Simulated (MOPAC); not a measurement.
**C3H6O2 (1,3-dioxolane) at PM6-DH+**

Aim: the vertical ionisation energy of C3H6O2 (1,3-dioxolane) at PM6-DH+, from 2 runs. 

The results are computed with MOPAC 23.2.5.

2 further runs of the same task are left out: 2 set aside as unsound or not needed.

### 1 The structure to begin with

C3H6O2: 11 atoms, total charge 0, spin state singlet. As SMILES, `C1COCO1`. Geometry: optimised at PM6-DH+. This is one conformer, not always the lowest.

Bond lengths: C1–C2 1.536 Å, C2–O3 1.449 Å, O3–C4 1.437 Å, C1–O5 1.449 Å, C4–O5 1.437 Å, C1–H6 1.102 Å, C1–H7 1.102 Å, C2–H8 1.102 Å, C2–H9 1.102 Å, C4–H10 1.100 Å, C4–H11 1.099 Å. Some angles: C1–C2–O3 105.4°, C2–C1–O5 105.4°, C2–O3–C4 108.4°, O3–C4–O5 106.5°, C1–O5–C4 108.4°, C1–C2–H8 114.4°, C1–C2–H9 113.8°, O3–C2–H8 104.6°, O3–C2–H9 107.3°, C2–C1–H6 113.8°.

### 2 Vibrational wavenumbers at PM6-DH+

Input file input.mop:

```
FORCE THERMO(298,398,100) PM6-DH+ THREADS=1 AUX(PRECISION=6)
PM6-DH+ frequencies

C      0.090046 1     1.012679 1    -0.472266 1
C     -0.077210 1    -0.411910 1    -1.022441 1
O     -0.393690 1    -1.233124 1     0.128504 1
C     -0.084346 1    -0.486192 1     1.317040 1
O     -0.143111 1     0.903271 1     0.953526 1
H      1.102545 1     1.425104 1    -0.608145 1
H     -0.670251 1     1.729296 1    -0.823733 1
H     -0.936877 1    -0.540794 1    -1.700297 1
H      0.838554 1    -0.822905 1    -1.476502 1
H      0.931598 1    -0.736225 1     1.655896 1
H     -0.888244 1    -0.672218 1     2.042957 1
```

The run is started by

```sh
$ mopac input.mop
```

input.out:

```text
MOPAC v23.2.5
PM6-DH+ CALCULATION RESULTS
[...]
           Empirical Formula: C3 H6 O2  =    11 atoms
      MOLECULAR POINT GROUP   :   Cs
[...]
 DIPOLE           X         Y         Z       TOTAL
 POINT-CHG.    -0.000    -1.844    -0.773     1.999
 HYBRID        -0.000     0.183     0.050     0.189
 SUM           -0.000    -1.661    -0.723     1.812
          GRADIENT NORM =   0.00327
[...]
          ZERO POINT ENERGY      52.751 KCAL/MOL
[...]
 FREQUENCY            94.25         C  1 -- C  2         +23.8% (567.3%)      0.0%
[...]
 FREQUENCY           164.06         C  4 -- O  5         +21.1% (288.5%)      0.0%
[...]
 FREQUENCY          2677.88         C  1 -- H  6         +28.8% ( 55.2%)     98.6%
[...]
 FREQUENCY          2703.14         C  4 -- H 11         +73.7% ( 84.9%)     98.5%
[...]
 FREQUENCY          2725.27         C  2 -- H  8         +29.2% ( 53.3%)     97.7%
[...]
 FREQUENCY          2728.88         C  2 -- H  8         +27.4% ( 51.6%)     96.6%
[...]
   TEMP. (K)   PARTITION FUNCTION   H.O.F.    ENTHALPY  HEAT CAPACITY ENTROPY
                                   KCAL/MOL   CAL/MOLE    CAL/K/MOL  CAL/K/MOL
 298.00  VIB.     0.5938D+01                  1286.7601    10.3295     7.8578
         ROT.     0.5751D+05                   888.2803     2.9808    24.7600
         INT.     0.3415D+06                  2175.0404    13.3103    32.6179
         TRA.     0.6164D+27                  1480.4672     4.9680    38.8214
         TOT.                      -83.368    3655.5076    18.2783    71.4393
 298.00  VIB.     0.5938D+01                  1286.7601    10.3295     7.8578
         ROT.     0.5751D+05                   888.2803     2.9808    24.7600
[...]
           FORCE CONSTANT IN CARTESIAN COORDINATES (Millidynes/A)
    ATOM   CHEMICAL       X               Y               Z
   NUMBER   SYMBOL  FORCE CONSTANT  FORCE CONSTANT  FORCE CONSTANT
      1       C        7.175462        6.796851        6.354744
      2       C        7.175649        6.796718        6.354690
      3       O        5.554067        6.676662        1.200943
      4       C        5.768888        7.890929        6.345027
      5       O        5.553657        6.676720        1.201296
      6       H        1.255985        1.373773        2.806011
      7       H        1.269340        1.269090        2.907571
      8       H        1.269782        1.269003        2.907215
      9       H        1.255737        1.373681        2.806351
     10       H        0.747772        0.815925        3.840376
[...]
 * JOB ENDED NORMALLY *
[...]
```

Run time: 0.14 s. Hardware: 1 thread of Arm Neoverse N1, shared host.

### 3 The doublet cation: the energy at PM6-DH+

Input file job.mop:

```
PM6-DH+ 1SCF DOUBLET DISP UHF CHARGE=1 THREADS=1 AUX(PRECISION=6)
C3H6O2, PM6-DH+

C      0.090046 1     1.012679 1    -0.472266 1
C     -0.077210 1    -0.411910 1    -1.022441 1
O     -0.393690 1    -1.233124 1     0.128504 1
C     -0.084346 1    -0.486192 1     1.317040 1
O     -0.143111 1     0.903271 1     0.953526 1
H      1.102545 1     1.425104 1    -0.608145 1
H     -0.670251 1     1.729296 1    -0.823733 1
H     -0.936877 1    -0.540794 1    -1.700297 1
H      0.838554 1    -0.822905 1    -1.476502 1
H      0.931598 1    -0.736225 1     1.655896 1
H     -0.888244 1    -0.672218 1     2.042957 1
```

The run is started by

```sh
$ mopac job.mop
```

job.out:

```text
MOPAC v23.2.5
PM6-DH+ CALCULATION RESULTS
[...]
           Empirical Formula: C3 H6 O2  =    11 atoms
      MOLECULAR POINT GROUP   :   Cs
[...]
     SCF FIELD WAS ACHIEVED
[...]
                              SUM =        138.71812 KCAL/MOL = FINAL HEAT OF FORMATION
          TOTAL ENERGY            =      -1022.26390 EV
          ELECTRONIC ENERGY       =      -3520.10150 EV
          CORE-CORE REPULSION     =       2497.83760 EV
          COSMO AREA              =        104.80 SQUARE ANGSTROMS
          COSMO VOLUME            =         89.62 CUBIC ANGSTROMS
          IONIZATION POTENTIAL    =         15.649716 EV
          ALPHA SOMO LUMO (EV)    =        -16.242 -5.795
          BETA  SOMO LUMO (EV)    =        -15.650 -9.176
          NO. OF ALPHA ELECTRONS  =         15
          NO. OF BETA  ELECTRONS  =         14
          MOLECULAR WEIGHT        =         74.0792         POINT GROUP:  Cs
[...]
                             CARTESIAN COORDINATES
   1    C        0.090046000     1.012679000    -0.472266000
   2    C       -0.077210000    -0.411910000    -1.022441000
   3    O       -0.393690000    -1.233124000     0.128504000
   4    C       -0.084346000    -0.486192000     1.317040000
   5    O       -0.143111000     0.903271000     0.953526000
   6    H        1.102545000     1.425104000    -0.608145000
   7    H       -0.670251000     1.729296000    -0.823733000
   8    H       -0.936877000    -0.540794000    -1.700297000
   9    H        0.838554000    -0.822905000    -1.476502000
  10    H        0.931598000    -0.736225000     1.655896000
  11    H       -0.888244000    -0.672218000     2.042957000
           Empirical Formula: C3 H6 O2  =    11 atoms
[...]
              NET ATOMIC CHARGES AND DIPOLE CONTRIBUTIONS
  ATOM NO.   TYPE          CHARGE      No. of ELECS.   s-Pop       p-Pop
    1          C          -0.076254        4.0763     1.12670     2.94955
    2          C          -0.179019        4.1790     1.15019     3.02883
    3          O           0.112591        5.8874     1.88891     3.99850
    4          C           0.052937        3.9471     1.16045     2.78662
    5          O          -0.278091        6.2781     1.87196     4.40613
    6          H           0.190943        0.8091     0.80906
    7          H           0.205846        0.7942     0.79415
    8          H           0.234955        0.7650     0.76504
    9          H           0.233656        0.7663     0.76634
   10          H           0.251509        0.7485     0.74849
   11          H           0.250926        0.7491     0.74907
 DIPOLE           X         Y         Z       TOTAL
 POINT-CHG.     0.865    -2.002    -1.227     2.503
 HYBRID        -0.132    -0.236     0.146     0.307
 SUM            0.734    -2.238    -1.081     2.592
[...]
                    (S**2)  =    0.769357
[...]
 * JOB ENDED NORMALLY *
[...]
```

Run time: 0.04 s. Hardware: 1 thread of Arm Neoverse N1, shared host.

### 4 What came out

At PM6-DH+:

| quantity | value |
| --- | --- |
| run 2, PM6-DH+: heat of formation | -83.4 kcal/mol |
| run 2, PM6-DH+: lowest harmonic wavenumber | 94 cm⁻¹ |
| run 2, PM6-DH+: highest harmonic wavenumber | 2729 cm⁻¹ |
| run 2, PM6-DH+: zero-point energy | 220.7 kJ/mol |
| doublet cation: total energy | -37.56751 Eh |
| doublet cation: HOMO energy (over α and β) | -15.65 eV |
| doublet cation: LUMO energy (over α and β) | -9.18 eV |
| doublet cation: dispersion energy | -1.42 kJ/mol |
| doublet cation: heat of formation | 138.7 kcal/mol |
| doublet cation: ⟨S²⟩ | 0.769 |
| vertical ionisation energy (to the doublet cation) | 9.631 eV |

**Reading.** The vertical ionisation energy comes to 9.63 eV (222 kcal/mol). All 27 modes (run 2, PM6-DH+) are real, so the shape is a minimum at this level.
